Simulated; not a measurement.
The O1–H2 bond of H2O (SMILES O) is stretched (multiplicity 1, the rest rigid).
Geometry at rest (charge 0, multiplicity 1):
| atom | x (Å) | y (Å) | z (Å) |
|---|---|---|---|
| O | -0.0006 | 0.1169 | 0.0000 |
| H | -0.7628 | -0.4711 | 0.0000 |
| H | 0.7672 | -0.4639 | 0.0000 |

Cores are frozen in the correlated methods.

Run with Gaussian orbitals. Values without a source in brackets are computed.

FIC-MRCISD+Q on CASSCF(2,2)/cc-pVTZ, total energies (hartree):

| R (Å) | CASSCF | MRCISD | weight c² of the reference |
|---|---|---|---|
| 0.963 | -76.077864 | -76.316463 | 0.94922 |
| 1.685 | -75.960586 | -76.184307 | 0.94873 |
| 3.081 | -75.915133 | -76.126614 | 0.95288 |

Problem. Add the Davidson correction (E_MRCISD − E_CASSCF)(1 − c²)/c² and give the energies above the first point at the three levels.

Solution. 
Corrections (hartree): -0.012765, -0.012090, -0.010458. Above the first point (kcal/mol):
- R = 1.685 Å: CASSCF 73.6, MRCISD 82.9, with the correction 83.4
- R = 3.081 Å: CASSCF 102.1, MRCISD 119.1, with the correction 120.6
